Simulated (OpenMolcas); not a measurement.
**quartet CH: levels of theory compared**

We compute a comparison of 3 runs (U-r2SCAN/6-31G*, ROMP2/6-31G*, ROCCSD(T)/6-31G*) of quartet CH. 

The results are computed with OpenMolcas 26.06.

## (1) Starting point

CH: 2 atoms, total charge 0, spin state quartet. SMILES of the parent species: `[CH]`. Geometry: relaxed at PBE0-D4/def2-TZVP. That shape belongs to the parent species and isn't relaxed for this state.

Bond lengths: C1–H2 1.122 Å.

## (2) The energy at U-r2SCAN/6-31G(d) (spherical functions) (run 1)

run.input reads:

```
* CH Kohn-Sham DFT

&GATEWAY
 BasLib=$CurrDir
 Coord
 2
 angstrom
 C        0.000000       0.000000      -0.004060
 H        0.000000       0.000000       1.118400
 Basis=6-31Gs
 Group=NoSym

&SEWARD
 GridInput
 Grid=UltraFine
 End of Grid

&SCF
 UHF
 Spin=4
 KSDFT=2
 1.0 MGGA_X_R2SCAN
 1.0 MGGA_C_R2SCAN
 Thresholds=1e-10 1e-07 1e-07 1e-05
 PrOrbitals=1 1
```

The basis set 6-31G* is read from a file made from the Basis Set Exchange's data (not shown).

Launch:

```sh
export MOLCAS_MEM=1860
pymolcas run.input > run.log
```

Output:

```text
--- Start Module: gateway ---
[...]
--- Stop Module: gateway /rc=_RC_ALL_IS_WELL_ ---
--- Start Module: seward ---
[...]
      Basis functions           16
--- Stop Module: seward /rc=_RC_ALL_IS_WELL_ ---
--- Start Module: scf ---
[...]
       Convergence after  14 Iterations
[...]
::    Total KS-DFT energy                             -38.4351936099
[...]
      Total spin, S                                     1.5006521117
[...]
      Total electronic charge=    7.000000
      Total            charge=   -0.000000
[...]
      Dipole Moment (debye):
      Origin of the operator (angstrom)=    0.0000    0.0000    0.0829
                   X=  7.5926E-16               Y= -4.0035E-16               Z=  6.7865E-01           Total=  6.7865E-01
      Quadrupole Moment (debye*angstrom):
[...]
--- Stop Module: scf /rc=_RC_ALL_IS_WELL_ ---
[...]
```

It took 4.8 s on 1 thread of Arm Neoverse V2, shared host; peak memory 0.37 GiB.

## (3) The energy at ROMP2/6-31G(d) (spherical functions) (run 2)

run.inp reads:

```
* CH ROMP2
>>> EXPORT MOLCAS_PRINT=2
&GATEWAY
BasLib
$CurrDir
Coord
2
angstrom
C        0.000000       0.000000      -0.004060
H        0.000000       0.000000       1.118400
Basis
6-31Gs
Group
NoSym
&SEWARD
&SCF
UHF
Spin
4
Thresholds
1e-10 1e-07 1e-07 1e-05
PrOrbitals
1 1
&RASSCF
FileOrb
$Project.UnaOrb
Spin
4
Nactel
3 0 0
Inactive
2
Ras2
3
OutOrbitals
Canonical
OrbListing
Nothing
&CASPT2
IPEA
0.0
Frozen
1
```

The basis set 6-31G* is read from a file made from the Basis Set Exchange's data (not shown).

Launch:

```sh
export MOLCAS_MEM=1860
pymolcas run.inp > run.log
```

Output:

```text
--- Start Module: gateway ---
[...]
--- Stop Module: gateway /rc=_RC_ALL_IS_WELL_ ---
[...]
      Basis functions           16
[...]
       Convergence after  15 Iterations
[...]
::    Total SCF energy                                -38.2742338068
[...]
      Total spin, S                                     1.5009886436
[...]
--- Start Module: rasscf ---
[...]
      Number of active orbitals                  3
[...]
      Spin quantum number                      1.5
[...]
      Active orbitals                            3
[...]
      Number of CSFs                             1
[...]
      Number of root(s) required                 1
[...]
      Convergence after  6 iterations
[...]
      printout of CI-coefficients larger than  0.05 for root  1
      energy=     -38.272526
      conf/sym  111     Coeff  Weight
             1  uuu   1.00000 1.00000
      Natural orbitals and occupation numbers for root  1
      sym 1:   1.000000   1.000000   1.000000
      ************************************************************************************************************************
      *                                                    Final results                                                     *
[...]
::    RASSCF root number  1 Total energy:    -38.27252627
[...]
      Total electronic charge=    7.000000
      Total            charge=   -0.000000
[...]
      Dipole Moment (debye):
      Origin of the operator (angstrom)=    0.0000    0.0000    0.0829
                   X= -2.0130E-16               Y=  7.3362E-16               Z=  5.6818E-01           Total=  5.6818E-01
      Quadrupole Moment (debye*angstrom):
[...]
--- Stop Module: rasscf /rc=_RC_ALL_IS_WELL_ ---
--- Start Module: caspt2 ---
[...]
 ###    WARNING: User changed nr of frozen orbitals.                         ###
 ###############################################################################
[...]
      E2 (Variational):          -0.0637973199
      Total energy:             -38.3363235879
[...]
      Reference weight:           0.97468
[...]
::    CASPT2 Root  1     Total energy:    -38.33632359
[...]
--- Stop Module: caspt2 /rc=_RC_ALL_IS_WELL_ ---
[...]
```

Run time: 2.2 s. Hardware: 1 thread of Arm Neoverse V2, shared host; peak memory 0.37 GiB.

## (4) The energy at ROCCSD(T)/6-31G(d) (spherical functions) (run 3)

run.inp reads:

```
* CH CCSD(T)
&GATEWAY
BASLIB = $CurrDir
COORD
2
angstrom
C        0.000000       0.000000      -0.004060
H        0.000000       0.000000       1.118400
BASIS = 6-31Gs
GROUP = NoSym
&SEWARD
&SCF
UHF
SPIN = 4
THRESHOLDS = 1e-10 1e-07 1e-07 1e-05
PRORBITALS = 1 1
&RASSCF
FILEORB = $Project.UnaOrb
SPIN = 4
NACTEL = 3 0 0
INACTIVE = 2
RAS2 = 3
OUTORBITALS = Canonical
ORBLISTING = Nothing
&MOTRA
JOBIPH
FROZEN = 1
&CCSDT
CCT
TRIPLES = 3
ITERATIONS = 80
ACCURACY = 1e-08
EXTRAPOLATION = 5 4
```

The basis set 6-31G* is read from a file made from the Basis Set Exchange's data (not shown).

Launch:

```sh
export MOLCAS_MEM=1860
pymolcas run.inp > run.log
```

Output:

```text
--- Start Module: gateway ---
[...]
--- Stop Module: gateway /rc=_RC_ALL_IS_WELL_ ---
[...]
      Basis functions           16
[...]
       Convergence after  15 Iterations
[...]
::    Total SCF energy                                -38.2742338068
[...]
      Total spin, S                                     1.5009886436
[...]
      Number of active orbitals                  3
[...]
      Spin quantum number                      1.5
[...]
      Active orbitals                            3
[...]
      Number of CSFs                             1
[...]
      Number of root(s) required                 1
[...]
      Convergence after  6 iterations
[...]
      printout of CI-coefficients larger than  0.05 for root  1
      energy=     -38.272526
      conf/sym  111     Coeff  Weight
             1  uuu   1.00000 1.00000
      Natural orbitals and occupation numbers for root  1
      sym 1:   1.000000   1.000000   1.000000
      ************************************************************************************************************************
      *                                                    Final results                                                     *
[...]
::    RASSCF root number  1 Total energy:    -38.27252627
[...]
      Total electronic charge=    7.000000
      Total            charge=   -0.000000
[...]
      Dipole Moment (debye):
      Origin of the operator (angstrom)=    0.0000    0.0000    0.0829
                   X= -2.0130E-16               Y=  7.3362E-16               Z=  5.6818E-01           Total=  5.6818E-01
      Quadrupole Moment (debye*angstrom):
[...]
--- Start Module: motra ---
[...]
      *** WARNING: Default frozen orbitals is overwritten by user input.
      *** Default values:   1
[...]
--- Stop Module: motra /rc=_RC_ALL_IS_WELL_ ---
--- Start Module: ccsdt ---
[...]
      Convergence after                    15  Iterations
      Total energy (diff) :     -38.34392649      -0.00000000
[...]
 METHOD                       : CCSD+T(CCSD)+<T3(1)WT1>+<T3(1)UT2> = CCSD(T)
[...]
       CCSD     =       -38.3439264861706
[...]
--- Stop Module: ccsdt /rc=_RC_ALL_IS_WELL_ ---
[...]
```

Wall time 2.4 s (1 thread of Arm Neoverse V2, shared host); peak memory 0.37 GiB.

## (5) The series

```
run                                   level  integration grid  frozen core orbitals  energy (Eh)  wall time
  1   U-r2SCAN/6-31G* (spherical functions)         UltraFine                     –   -38.435194      4.8 s
  2      ROMP2/6-31G* (spherical functions)                 –                     1   -38.336324      2.2 s
  3  ROCCSD(T)/6-31G* (spherical functions)                 –                     1   -38.344801      2.4 s
```

## (6) Results

| quantity | value |
| --- | --- |
| run 3: total energy | -38.34480 Eh |
| run 3: (T) correction | -0.87 mEh |

All runs together took 9.4 s, the longest 4.8 s.
